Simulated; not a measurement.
Born–Oppenheimer molecular dynamics of ClH₄NSi (7 atoms, charge 0, multiplicity 1). It starts at the highest image of a converged band. Of that band: Neighbouring images differ by up to 1.5 eV, so the band resolves the path poorly. A vibrational analysis at the climbing image gives one clearly imaginary mode, 724i cm⁻¹: a first-order saddle point.

All numbers below come from RKS PBE0-D4/def2-SVP.

| Property | Result |
| --- | --- |
| ensemble | NVE (velocity Verlet) |
| time step | 0.5 fs |
| steps asked | 200 |
| starting velocities drawn for | 100 K |
| seed | 8802 |

Frames 2.5 fs apart, positions in Å, forces in eV/Å.

Velocities at 25 fs (Å/ps):

```
Si -0.80 -0.15 -3.53
Cl 0.60 -0.26 2.89
H 15.49 -2.47 -5.93
N -1.09 0.06 0.29
H 1.35 7.42 8.82
H -4.02 0.68 -10.77
H 3.54 6.76 0.70
```

```xyz
7
Properties=species:S:1:pos:R:3:forces:R:3 time_fs=25 energy_less_start_eV=-0.003 T=105
Si 0.209 0.067 -0.556 0.79 -0.15 -0.68
Cl 1.203 -0.095 1.980 0.22 -0.03 0.55
H 1.666 0.049 0.682 -0.18 -0.01 -0.01
N -0.806 1.416 -0.707 -1.31 -0.14 0.16
H -1.823 1.376 -0.580 0.40 0.02 0.03
H -0.516 2.365 -0.887 0.34 0.16 -0.09
H -0.750 -1.069 -0.283 -0.26 0.15 0.04
7
Properties=species:S:1:pos:R:3:forces:R:3 time_fs=27.5 energy_less_start_eV=-0.009 T=114
Si 0.208 0.066 -0.566 0.90 0.04 -0.57
Cl 1.205 -0.095 1.987 0.39 0.02 0.05
H 1.696 0.042 0.671 -0.46 -0.05 0.35
N -0.811 1.416 -0.706 -0.49 0.34 -0.03
H -1.812 1.394 -0.556 -0.20 -0.06 0.10
H -0.517 2.368 -0.916 0.22 -0.26 0.01
H -0.750 -1.050 -0.279 -0.36 -0.03 0.08
7
Properties=species:S:1:pos:R:3:forces:R:3 time_fs=30 energy_less_start_eV=-0.033 T=151
Si 0.209 0.066 -0.576 0.60 0.08 -0.53
Cl 1.207 -0.096 1.995 0.42 0.03 -0.10
H 1.700 0.032 0.680 -0.47 -0.05 0.47
N -0.819 1.418 -0.706 -0.01 0.31 -0.11
H -1.810 1.409 -0.527 -0.37 -0.04 0.11
H -0.504 2.357 -0.945 0.10 -0.29 0.06
H -0.771 -1.031 -0.271 -0.27 -0.04 0.08
7
Properties=species:S:1:pos:R:3:forces:R:3 time_fs=32.5 energy_less_start_eV=-0.074 T=214
Si 0.211 0.066 -0.588 0.01 -0.03 -0.54
Cl 1.210 -0.096 2.002 0.29 -0.01 0.23
H 1.678 0.020 0.716 -0.19 -0.02 0.23
N -0.827 1.420 -0.705 -0.45 -0.28 0.11
H -1.826 1.422 -0.492 0.32 0.04 -0.07
H -0.485 2.333 -0.970 0.06 0.20 -0.01
H -0.807 -1.015 -0.258 -0.03 0.10 0.04
7
Properties=species:S:1:pos:R:3:forces:R:3 time_fs=35 energy_less_start_eV=-0.077 T=219
Si 0.213 0.065 -0.601 -0.59 -0.10 -0.56
Cl 1.214 -0.097 2.010 0.00 -0.07 0.99
H 1.645 0.006 0.763 0.26 0.05 -0.42
N -0.836 1.422 -0.704 -0.01 -0.33 0.05
H -1.827 1.437 -0.460 0.29 0.10 -0.11
H -0.463 2.317 -0.995 -0.15 0.17 0.06
H -0.845 -0.993 -0.243 0.20 0.18 0.00
7
Properties=species:S:1:pos:R:3:forces:R:3 time_fs=37.5 energy_less_start_eV=-0.061 T=195
Si 0.213 0.065 -0.616 -0.95 -0.04 -0.50
Cl 1.217 -0.098 2.020 -0.14 -0.10 1.33
H 1.626 -0.005 0.786 0.45 0.07 -0.76
N -0.845 1.422 -0.703 1.07 -0.05 -0.29
H -1.814 1.458 -0.434 -0.35 0.10 0.04
H -0.450 2.310 -1.016 -0.38 -0.10 0.20
H -0.871 -0.961 -0.227 0.30 0.12 -0.02
7
Properties=species:S:1:pos:R:3:forces:R:3 time_fs=40 energy_less_start_eV=-0.084 T=230
Si 0.212 0.064 -0.631 -1.01 0.10 -0.33
Cl 1.221 -0.099 2.032 0.09 -0.04 0.59
H 1.632 -0.012 0.769 0.18 0.02 -0.13
N -0.850 1.422 -0.703 0.80 -0.16 -0.21
H -1.816 1.484 -0.407 -0.06 -0.01 -0.03
H -0.459 2.300 -1.027 -0.24 0.18 0.11
H -0.881 -0.922 -0.212 0.25 -0.09 0.00
7
Properties=species:S:1:pos:R:3:forces:R:3 time_fs=42.5 energy_less_start_eV=-0.079 T=222
Si 0.209 0.064 -0.647 -0.82 0.26 -0.17
Cl 1.224 -0.100 2.045 0.34 0.01 -0.26
H 1.649 -0.017 0.744 -0.16 -0.02 0.56
N -0.852 1.421 -0.704 0.12 -0.11 -0.01
H -1.821 1.510 -0.383 0.45 -0.21 -0.18
H -0.481 2.301 -1.031 -0.02 0.39 -0.01
H -0.875 -0.889 -0.197 0.10 -0.33 0.05
7
Properties=species:S:1:pos:R:3:forces:R:3 time_fs=45 energy_less_start_eV=-0.082 T=228
Si 0.204 0.064 -0.663 -0.58 0.31 -0.12
Cl 1.228 -0.101 2.057 0.40 0.03 -0.50
H 1.657 -0.023 0.751 -0.25 -0.02 0.74
N -0.853 1.420 -0.705 0.49 0.50 -0.29
H -1.805 1.522 -0.367 -0.01 -0.30 0.00
H -0.506 2.320 -1.034 -0.02 -0.09 0.09
H -0.864 -0.875 -0.179 -0.04 -0.43 0.08
7
Properties=species:S:1:pos:R:3:forces:R:3 time_fs=47.5 energy_less_start_eV=-0.113 T=276
Si 0.198 0.065 -0.680 -0.46 0.16 -0.13
Cl 1.233 -0.101 2.068 0.21 0.00 0.00
H 1.653 -0.031 0.798 -0.01 0.00 0.25
N -0.852 1.421 -0.707 0.63 0.69 -0.39
H -1.789 1.518 -0.352 -0.42 -0.31 0.16
H -0.532 2.336 -1.032 0.07 -0.28 0.08
H -0.855 -0.885 -0.157 -0.02 -0.28 0.02
7
Properties=species:S:1:pos:R:3:forces:R:3 time_fs=50 energy_less_start_eV=-0.121 T=288
Si 0.190 0.066 -0.697 -0.39 -0.11 -0.11
Cl 1.238 -0.102 2.080 -0.15 -0.05 1.01
H 1.648 -0.038 0.858 0.40 0.05 -0.72
N -0.849 1.425 -0.711 -0.35 0.21 0.11
H -1.792 1.495 -0.329 0.15 -0.26 -0.09
H -0.553 2.339 -1.026 0.24 0.15 -0.10
H -0.846 -0.911 -0.134 0.09 0.01 -0.10
7
Properties=species:S:1:pos:R:3:forces:R:3 time_fs=52.5 energy_less_start_eV=-0.126 T=296
Si 0.182 0.067 -0.714 -0.22 -0.30 -0.01
Cl 1.243 -0.103 2.094 -0.17 -0.04 0.99
H 1.666 -0.043 0.879 0.39 0.04 -0.76
N -0.846 1.430 -0.714 -0.66 -0.02 0.29
H -1.788 1.458 -0.311 0.35 -0.05 -0.22
H -0.560 2.348 -1.025 0.16 0.14 -0.09
H -0.832 -0.938 -0.116 0.14 0.23 -0.21
```

Of the whole run (100 fs, mean temperature of the second half 301 K): The conserved energy stayed within 0.044 meV per atom of its start (net change 0.0019 meV per atom), so the integration is sound. The kinetic energy rose, since the run started high on the potential surface and went downhill. It ends in pieces (ClH + H3NSi), so much of that is their flight and rotation, not heat. A run of 0.1 ps of so small a system gives no equilibrium averages. The orbitals stay closed-shell, which can raise the energy where a bond breaks towards radicals; this wasn't checked here.

The run took 5.5 min on 1 thread of Arm Neoverse V2, on a shared host, peak memory 0.12 GiB.
